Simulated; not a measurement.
Program: an electronic-structure code.

Input file:

```yaml
crystal:
  periodic: [false, false, false]
  atoms:
    - { symbol: B, position_ang: [0.023688, -0.008653, 0.126868] }
    - { symbol: H, position_ang: [0.148359, 0.639827, 1.135937] }
    - { symbol: H, position_ang: [0.92057, -0.032529, -0.678545] }
    - { symbol: Cl, position_ang: [-1.655621, 0.16131, -0.651579] }
    - { symbol: O, position_ang: [0.016556, -1.589481, 0.710358] }
    - { symbol: H, position_ang: [-0.226187, -2.149423, -0.064027] }
    - { symbol: H, position_ang: [-0.765266, -1.642951, 1.30849] }
basis:
  gaussian: { orbitals: "6-31G*" }
hamiltonian:
  xc: pbe
neb:
  order_check: false
  images: 7
  f_tol: 0.03
  max_iterations: 8
  final_atoms:
    - { symbol: B, position_ang: [-0.20643852, -0.22961505, -1.02224438] }
    - { symbol: H, position_ang: [0.39436192, -1.06880087, 3.42454879] }
    - { symbol: H, position_ang: [0.68722875, 0.55111662, -1.17834839] }
    - { symbol: Cl, position_ang: [-1.39724381, -0.47289905, -2.32728692] }
    - { symbol: O, position_ang: [-0.29139099, -0.91206479, 0.14448613] }
    - { symbol: H, position_ang: [-1.05922641, -1.52154639, 0.16401823] }
    - { symbol: H, position_ang: [0.33480805, -0.96809048, 2.68232854] }
  initial_path:
    images:
      - { positions_ang: [[0.023688, -0.008653, 0.126868], [0.148359, 0.639827, 1.135937], [0.92057, -0.032529, -0.678545], [-1.655621, 0.16131, -0.651579], [0.016556, -1.589481, 0.710358], [-0.226187, -2.149423, -0.064027], [-0.765266, -1.642951, 1.30849]] }
      - { positions_ang: [[0.00934963, -0.00389038, 0.09523422], [0.10152169, 0.482647, 1.23703363], [0.93980107, -0.00848235, -0.65669121], [-1.65148208, 0.10255459, -0.72248049], [-0.03025946, -1.59372569, 0.66772032], [-0.30520987, -2.1569953, -0.09904973], [-0.60162199, -1.44400787, 1.36573526]] }
      - { positions_ang: [[-0.00498873, 0.00087225, 0.06360045], [0.05468438, 0.325467, 1.33813026], [0.95903214, 0.0155643, -0.63483743], [-1.64734315, 0.04379917, -0.79338197], [-0.07707492, -1.59797038, 0.62508263], [-0.38423274, -2.1645676, -0.13407246], [-0.43797798, -1.24506475, 1.42298051]] }
      - { positions_ang: [[-0.0193271, 0.00563487, 0.03196667], [0.00784707, 0.16828701, 1.4392269], [0.97826321, 0.03961095, -0.61298364], [-1.64320423, -0.01495624, -0.86428346], [-0.12389038, -1.60221507, 0.58244495], [-0.46325561, -2.1721399, -0.16909519], [-0.27433397, -1.04612162, 1.48022577]] }
      - { positions_ang: [[-0.03366546, 0.0103975, 0.0003329], [-0.03899024, 0.01110701, 1.54032353], [0.99749429, 0.06365761, -0.59112985], [-1.6390653, -0.07371166, -0.93518495], [-0.17070584, -1.60645976, 0.53980726], [-0.54227848, -2.1797122, -0.20411792], [-0.11068996, -0.8471785, 1.53747103]] }
      - { positions_ang: [[-0.07685873, -0.04960564, -0.25531142], [0.0693478, -0.25886996, 2.01137984], [0.9199279, 0.18552236, -0.73793449], [-1.57860993, -0.1735085, -1.28321044], [-0.20087713, -1.43286102, 0.44097698], [-0.67151546, -2.01517074, -0.11208388], [0.00068454, -0.87740649, 1.82368541]] }
      - { positions_ang: [[-0.12005199, -0.10960877, -0.51095574], [0.17768584, -0.52884693, 2.48243616], [0.84236152, 0.30738711, -0.88473912], [-1.51815456, -0.27330535, -1.63123593], [-0.23104841, -1.25926228, 0.34214669], [-0.80075244, -1.85062929, -0.02004984], [0.11205904, -0.90763449, 2.10989978]] }
      - { positions_ang: [[-0.16324526, -0.16961191, -0.76660006], [0.28602388, -0.7988239, 2.95349247], [0.76479513, 0.42925187, -1.03154376], [-1.45769918, -0.3731022, -1.97926142], [-0.2612197, -1.08566353, 0.24331641], [-0.92998942, -1.68608784, 0.0719842], [0.22343355, -0.93786248, 2.39611416]] }
      - { positions_ang: [[-0.20643852, -0.22961505, -1.02224438], [0.39436192, -1.06880087, 3.42454879], [0.68722875, 0.55111662, -1.17834839], [-1.39724381, -0.47289905, -2.32728692], [-0.29139099, -0.91206479, 0.14448613], [-1.05922641, -1.52154639, 0.16401823], [0.33480805, -0.96809048, 2.68232854]] }
  spring: -5.0
```

Run as:

```bash
$ dft run input.yaml --threads 1 --pin off --max-ram 2048MiB --backend cpu --events-out ev --progress --plain --runs-dir out
```

What happens when this is run?

The program refused the input.

```
Error: invalid value for `neb.spring`: must be finite and > 0; got -5 eV/Å²
```

The PBE/6-31G* path search behind this (7 atoms in its input) lasted 0.03 s of wall time on one thread of Arm Neoverse V1. The host was shared, so the time is rough. The program was a development build.
